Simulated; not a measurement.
Seven cases of atomisation energy of first-row species (electronic energies, kcal/mol); geometries: B3LYP-D3(BJ)/def2-TZVP. The cases were drawn at random from those of this class that have a high level and all functionals, leaving out states under which another spin lies or may lie. Left out are anions, K, Ca, elements past Kr, ionisation of Li, Na and Mg, pi-pi* triplets of linear molecules and other triplets made from a closed-shell parent. Runs that doubt their state, and full CI more than 15 mEh from coupled cluster, are set aside; a case stays where another high level and all functionals remain. AFQMC serves as high level only in triple zeta or larger, with a steady walk, a bar under 0.8 kcal/mol and agreement with other high levels or trials where they ran; where none ran, an unstable determinant or (outside 3d species) a high T1 diagnostic also bars it, so strongly correlated cases are thinned. No case was kept or dropped by the size of a functional's miss. High levels with a bar over 0.5 kcal/mol are left out too, and the seventh case lies inside the range of the six. Affinities count positive where energy is released, gaps as the second state minus the first. PBE0 is by the program in def2-TZVPD. High levels: P = CCSD(T)/CBS(aug-cc-pVTZ,aug-cc-pVQZ) + [CCSDT(Q) - CCSD(T)]/aug-cc-pVDZ + core + X2C; Q = CCSD(T)/CBS(cc-pVQZ,cc-pV5Z) + [CCSDT(Q) - CCSD(T)]/cc-pVQZ + [FCI - CCSDT(Q)]/cc-pVTZ + core + X2C; R = CCSD(T)/CBS(cc-pVQZ,cc-pV5Z) + [CCSDT(Q) - CCSD(T)]/cc-pVTZ + core + X2C; S = CCSD(T)/CBS(cc-pVTZ,cc-pVQZ) + [CCSDT(Q) - CCSD(T)]/cc-pVDZ + core + X2C; T = CCSD(T)/CBS(def2-TZVPP,def2-QZVPP) + [CCSDT(Q) - CCSD(T)]/def2-QZVPP + [FCI - CCSDT(Q)]/def2-SVP. UHF or UKS for unpaired electrons; spin-orbit terms are left out. Correlated methods leave the cores frozen. Rows without X2C or -DK are non-relativistic. CBS(X,Y): correlation extrapolated as X^-3, Hartree-Fock from the larger set (Q,5: extrapolated as (X+1)exp(-9√X)). A bracket is a step between two methods taken in the basis named. The functionals are non-relativistic, so their misses hold any scalar relativity. '+ core + X2C': CCSD(T) terms for core correlation (cc-pwCVTZ) and scalar relativity (cc-pVTZ-DK). Full CI freezes restricted core orbitals, also for open shells; the composite that ends in it estimates full CI at the basis-set limit. Where a partner has so few electrons that a lower coupled-cluster level is exact, that level stands in. The T1 diagnostic of BeO ([Be]=[O], singlet) reaches 0.045 in the sets run. The restricted determinant of Be ([Be], singlet) is unstable towards broken spin symmetry in at least one set run. The restricted determinant of C4H4O (c1ccoc1, singlet) is unstable towards broken spin symmetry in at least one set run. The UHF reference of C2H2N3 (C1=NC=N[N]1, doublet) is spin-contaminated (<S^2> up to 0.12 over the pure value in the sets run). The UHF reference of C2H2N3 ([c]1nc[nH]n1, doublet) is spin-contaminated (<S^2> up to 0.16 over the pure value in the sets run). The UHF reference of C3H3 ([C]1=CC1, doublet) is spin-contaminated (<S^2> up to 0.14 over the pure value in the sets run). The determinant of C2H2N3 (C1=NC=N[N]1, doublet) is a saddle point of the SCF energy; a lower one exists, which strains HF and MP2.

```
case                                     PBE0  level  high level
-------------------------------------  ------  -----  ----------
BeO (SMILES [Be]=[O])                   103.5      T       105.0
C2H2N3 (SMILES C1=NC=N[N]1, doublet)    717.7      S       703.1
C2H2N3 (SMILES [c]1nc[nH]n1, doublet)   711.9      S       694.8
C4H4O (SMILES c1cocc1)                 1004.9      S       995.8
H5BO (SMILES B.O)                       521.2      R       528.8
C3H3 (SMILES [C]1=CC1, doublet)         574.4      P       566.5
BH2 (SMILES [BH2], doublet)             172.0      Q    withheld
```

Q: Fit a straight line from PBE0 to the high level over the first six rows by least squares, predict the seventh, and compare with the calculation.

A: Means: PBE0 605.60, high level 599.00. Sxx = 443508, Sxy = 435272, slope 0.9814, intercept +4.66 kcal/mol; residual standard deviation 8.6 kcal/mol. Seventh row: 0.9814·(172.0) +4.66 = 173.5 kcal/mol. The calculation gave 169.9 kcal/mol: the line differs from it by +3.6, PBE0 itself by +2.1.
